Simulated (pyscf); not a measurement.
HO–BH–OH + H atom (H•) → •O–BH–OH + hydrogen (H₂), a hydrogen abstraction (doublet surface; H–O broken, H–H formed). PySCF, gas phase, ωB97X-D3(BJ)/def2-SVP geometries. Energies in kcal/mol from the separated reactants.

Small-basis levels: PySCF, no dispersion term, spherical d functions. Open shells are spin-unrestricted. 

Question: Quick HF/3-21G single points give ΔE‡ = 23.3 kcal/mol and ΔE = -0.3 kcal/mol. What does ωB97M-D3(BJ)/def2-TZVP give, and how far is the quick result from it?

Answer: ωB97M-D3(BJ)/def2-TZVP gives ΔE‡ = 18.5 kcal/mol and ΔE = +10.4 kcal/mol. HF/3-21G lies 4.8 kcal/mol over it in the barrier and 10.7 kcal/mol under it in the reaction energy, so on this step it does not hold to within 3.0 kcal/mol. ωB97M-D3(BJ)/def2-TZVP has limits of its own. •O–BH–OH lies 5.1 kcal/mol over its isomer [HO–B–OH]• (electronic energy, ωB97M-D3(BJ)/def2-TZVP). This is the saddle that the search found; another between the same sides may lie lower. The angle at the transferred H is 167°.
